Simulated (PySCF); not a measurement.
Gas-phase reaction: AlH(CH3)2 + 6 C3H4 (allene) = AlH + 5 C4H6 (cyclic)

Computed with PySCF and rigid-rotor harmonic-oscillator thermochemistry at 1 bar. † marks an energy on the PBE0/def2-TZVP geometry and frequencies; other levels use their own. MP2 freezes the core. 6-31G* has spherical d functions here. All species are closed-shell singlets. B3LYP is the form with VWN-RPA correlation. Methyl groups turn as free rotors in AlH(CH3)2. AlH(CH3)2: computed as isolated molecules; such fragments, hydroxides, amides, oligomers or adducts are transient or little studied in the gas. MP2 isn't extrapolated to the basis-set limit; its ΔH°(298 K) is -204.3 kJ in def2-SVP and -142.7 kJ in def2-TZVPP. The harmonic model lacks anharmonicity and excited electronic states, which grow with temperature; levels with a mode under 35 cm⁻¹ are left out.

ΔH° and ΔS° at 298 K: B3LYP/6-31G* -64 kJ, -267 J/K; B3LYP/def2-TZVP† 58 kJ, -269 J/K; MP2/def2-SVP† -204 kJ, -269 J/K; MP2/def2-TZVPP† -143 kJ, -269 J/K; PBE/def2-TZVP† -43 kJ, -269 J/K.

Q: With the heat capacities included, give log10 K (1 bar) at 600, 800, 1000, 1200, 1800 K from B3LYP/6-31G*, B3LYP/def2-TZVP†, MP2/def2-SVP†, MP2/def2-TZVPP†, PBE/def2-TZVP†.

A: 
```json
[
 {"T (K)": "600", "B3LYP/6-31G*": "-9.1", "B3LYP/def2-TZVP†": "-19.9", "MP2/def2-SVP†": "3.0", "MP2/def2-TZVPP†": "-2.3", "PBE/def2-TZVP†": "-11.0"},
 {"T (K)": "800", "B3LYP/6-31G*": "-10.8", "B3LYP/def2-TZVP†": "-19.0", "MP2/def2-SVP†": "-1.8", "MP2/def2-TZVPP†": "-5.8", "PBE/def2-TZVP†": "-12.4"},
 {"T (K)": "1000", "B3LYP/6-31G*": "-11.9", "B3LYP/def2-TZVP†": "-18.5", "MP2/def2-SVP†": "-4.7", "MP2/def2-TZVPP†": "-7.9", "PBE/def2-TZVP†": "-13.2"},
 {"T (K)": "1200", "B3LYP/6-31G*": "-12.6", "B3LYP/def2-TZVP†": "-18.1", "MP2/def2-SVP†": "-6.6", "MP2/def2-TZVPP†": "-9.3", "PBE/def2-TZVP†": "-13.7"},
 {"T (K)": "1800", "B3LYP/6-31G*": "-13.6", "B3LYP/def2-TZVP†": "-17.4", "MP2/def2-SVP†": "-9.7", "MP2/def2-TZVPP†": "-11.5", "PBE/def2-TZVP†": "-14.4"}
]
```
